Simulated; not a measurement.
Born–Oppenheimer molecular dynamics of BClH3 (5 atoms, charge 0, multiplicity 2). It starts at the highest image of a converged band. Of that band: A vibrational analysis at the climbing image gives 2 clearly imaginary modes (787i, 384i cm⁻¹): a point of higher order. A lower path may pass nearby, or the ends, which weren't checked, may share the extra mode.

Theory: UKS PBE0-D4/def2-SVP.

```yaml
ensemble: NVE (velocity Verlet)
time_step: 0.5 fs
steps_asked: 200
starting_velocities_drawn_for: 300 K
seed: 11830
```

First frame:

```xyz
5
Properties=species:S:1:pos:R:3
B -0.005 0.000 -0.066
H -0.011 0.000 1.504
H 1.024 0.000 -0.694
Cl -1.543 0.000 -0.843
H -0.045 0.000 2.414
```

Problem. How far do the bonds stretch over the last three quarters of this one trajectory? (Pairs bonded in most of those frames.)

Solution. 
```tsv
bond	mean (Å)	spread (Å)	shortest	longest
B1–H3	1.218	0.036	1.16	1.27
B1–Cl4	1.725	0.033	1.67	1.77
H2–H5	0.764	0.006	0.75	0.78
```

Mean temperature of the second half: 777 K. The conserved energy stayed within 0.12 meV per atom of its start (net change 0.06 meV per atom), so the integration is sound. The kinetic energy rose, since the run started high on the potential surface and went downhill. It ends in pieces (BClH + H2), so much of that is their flight and rotation, not heat. A run of 0.1 ps of so small a system gives no equilibrium averages.

The run took 2.2 min on 1 thread of Intel(R) Xeon(R) 6975P-C (Granite Rapids), on a shared host, peak memory 0.12 GiB.
